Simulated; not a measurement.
Reaction (formal loss of a carbene): `CC=C=O` → `C=C=O` + `[CH2]` (triplet)

Program: an electronic-structure code. Geometries: PBE0-D4/def2-TZVP. ΔE: electronic, gas phase. CCSD(T)/CBS is the MP2 limit (def2-TZVPP, def2-QZVPP) plus CCSD(T) − MP2 in def2-TZVPP, frozen cores. This one scheme is used for every species. Functionals use def2-TZVPP. B3LYP here is the variant with VWN-RPA as its local correlation; programs differ in this. HSE06 is defined as in plane-wave codes. Triplets are unrestricted, without spin–orbit coupling.

`CC=C=O`:

```xyz
8

C    -0.088   -0.068   -0.967
C    -0.054   -0.383    0.501
C     0.226    0.502    1.422
O     0.475    1.289    2.238
H     0.638   -0.673   -1.516
H    -1.077   -0.265   -1.389
H     0.148    0.981   -1.152
H    -0.266   -1.383    0.862
```

`C=C=O`:

```xyz
5

C     0.434    0.163    0.281
C    -0.613   -0.230   -0.397
O    -1.538   -0.578   -0.996
H     0.465    1.169    0.672
H     1.252   -0.523    0.440
```

`[CH2]` (triplet):

```xyz
3

C    -0.244   -0.114   -0.062
H     0.553   -0.840   -0.018
H    -0.310    0.954    0.080
```

```csv
level,ΔE (kJ/mol),difference from CCSD(T)/CBS
LDA (SPW92),504.2,72.9
PBE-D4,438.1,6.8
revPBE-D4,424.5,-6.8
BLYP-D4,423.2,-8.1
r2SCAN-D4,407.4,-23.9
B97M-V,430.2,-1.1
PBE0-D4,429.5,-1.8
r2SCANh-D4,405.9,-25.4
r2SCAN0-D4,404.0,-27.3
HSE06-D4,429.9,-1.4
BHLYP-D4,411.9,-19.4
ωB97M-V,432.1,0.8
B2PLYP,422.2,-9.1
PBE-QIDH,428.3,-3.0
PBE,433.3,2.0
revPBE,409.0,-22.3
BLYP,412.7,-18.6
PBE0,425.4,-5.9
B3LYP,416.0,-15.3
r2SCANh,404.6,-26.7
HSE06,426.2,-5.1
BHLYP,406.6,-24.7
CAM-B3LYP,423.6,-7.7
LC-ωPBE,420.6,-10.7
RPA@PBE/def2-TZVPP,414.0,-17.3
HF/def2-SVP,294.3,-137.0
MP2/def2-SVP,426.4,-4.9
CCSD/def2-SVP,409.4,-21.9
CCSD(T)/def2-SVP,417.7,-13.6
HF/def2-TZVPP,285.4,-145.9
MP2/def2-TZVPP,432.5,1.2
SCS-MP2/def2-TZVPP,434.0,2.7
CCSD/def2-TZVPP,409.0,-22.3
CCSD(T)/def2-TZVPP,419.9,-11.4
HF/def2-QZVPP,285.6,-145.7
MP2/def2-QZVPP,439.1,7.8
SCS-MP2/def2-QZVPP,441.9,10.6
HF/CBS(def2),285.7,-145.6
MP2/CBS(def2),443.9,12.6
CCSD/CBS(def2),420.3,-11.0
CCSD(T)/CBS,431.3,0
```

Largest T1 diagnostic among the species: 0.016.

From PBE to PBE0 (25 % exact exchange), in def2-TZVPP and without D4, ΔE moves by −7.9 kJ/mol. Leaving LDA and LC-ωPBE aside and taking each functional with its dispersion term where it has one, the values, not all of them listed here, spread over 37.3 kJ/mol, from r2SCAN0-D4 to ωB97X-V. LDA lies +70.9 kJ/mol from PBE without D4. In def2-TZVPP, CCSD(T) changes the Hartree–Fock value by +134.5 kJ/mol (the triples alone add +11.0 kJ/mol) and MP2 changes it by +147.1 kJ/mol.

CCSD(T)/CBS has its own doubt, a few kJ/mol and more with outer-core shells, so smaller differences from it don't rank the levels.

Wall times of runs on species here (3 to 8 atoms): CCSD(T)/def2-SVP single point (3 runs), 0.45 to 1.7 s each; BHLYP-D4/def2-TZVPP single point (3 runs), 0.41 to 1.8 s each; LC-wPBE/def2-TZVPP single point (2 runs), 0.55 to 1.7 s each; wB97X-V/def2-TZVPP single point (3 runs), 0.96 to 5.5 s each; CCSD(T)/def2-TZVPP single point (3 runs), 1 to 36 s each; CCSD(T)/def2-QZVPP single point (2 runs), 5.5 to 61 s each. They ran on 2 threads of AMD EPYC 7R13 or Arm Neoverse V2 (where recorded). Some hosts were shared with other jobs. The program was a development build.
